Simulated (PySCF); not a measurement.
C5H8O.
SMILES: `C/C=C(/C)C=O`

Torsions of this conformer, `[CH3:1]/[CH:2]=[C:3](/[CH3:4])[CH:5]=[O:6]`: C2–C3–C5–O6 180°.

The closed-shell ground state was solved at several levels (PySCF, density fitting, gas phase, non-relativistic). The structure is a single PBE0-D3(BJ)/def2-SVP conformer in the gas phase; no vibrational or solvent corrections.

| level | basis functions | HOMO (eV) | LUMO (eV) | gap (eV) | dipole (D) |
| --- | --- | --- | --- | --- | --- |
| wB97X-D/def2-SVPD | 187 | -9.30 | 0.13 | 9.43 | 3.70 |
| B3LYP/pcJ-1 | 242 | -7.03 | -1.77 | 5.26 | 3.53 |
| PBE/pcSseg-2 | 328 | -5.67 | -2.62 | 3.05 | 3.51 |

(1) Estimate the row for PBE0/pcSseg-1, a basis of 142 functions; the other rows only guide the guess.

(2) Over all these levels, which gives the widest orbital gap and which the narrowest?

(3) How far do the dipole and the HOMO energy spread over the levels?

Answers

(1) HOMO -7.28 eV, LUMO -1.55 eV, gap 5.73 eV, dipole 3.54 D.

(2) wB97X-D/def2-SVPD (range-separated hybrid) has the widest, 9.43 eV, and PBE/pcSseg-2 (GGA) the narrowest, 3.05 eV. Functional and basis both differ between the two, so the spread mixes both effects.

(3) The dipole runs from 3.51 to 3.70 D (mean 3.57 D) and the HOMO from -9.30 to -5.67 eV.

Wall times with 14 atoms in the input: PBE0/pcSseg-1 NMR shielding, 12 s; B3LYP/pcJ-1 indirect spin-spin coupling, 36 s; PBE/pcSseg-2 NMR shielding, 62 s; TDDFT wB97X-D/def2-SVPD, 86 s. They ran on one thread (processor not recorded). The times give a sense of scale, and aren't a controlled comparison.
